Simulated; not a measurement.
Zinc-blende AlP

All values below come from r²SCAN+rVV10 (PAW).

Run with plane-wave cutoff 600 eV, 12×12×12 k mesh, scalar-relativistic PAW data made under PBE.

Cell (relaxed at this level):

```yaml
crystal:
  lattice:
    - [0.00000, 2.73451, 2.73451]
    - [2.73451, 0.00000, 2.73451]
    - [2.73451, 2.73451, 0.00000]
  atoms:
    - { symbol: Al, position: [0.00000, 0.00000, 0.00000] }
    - { symbol: P, position: [0.75000, 0.75000, 0.75000] }
```

```yaml
elastic constant C11: 138 GPa
elastic constant C12: 69.0 GPa
elastic constant C44: 66.5 GPa
Voigt–Reuss–Hill bulk modulus: 91.9 GPa
Voigt–Reuss–Hill shear modulus (Hill average): 51.1 GPa
young_modulus: 129 GPa
poisson_ratio: 0.265
```

Elastic constants are with the ions relaxed.

The computed numbers hold no vibrational or temperature effects.

Cost on a shared machine: around 9 core-minutes (rough).

The program is an electronic-structure code.
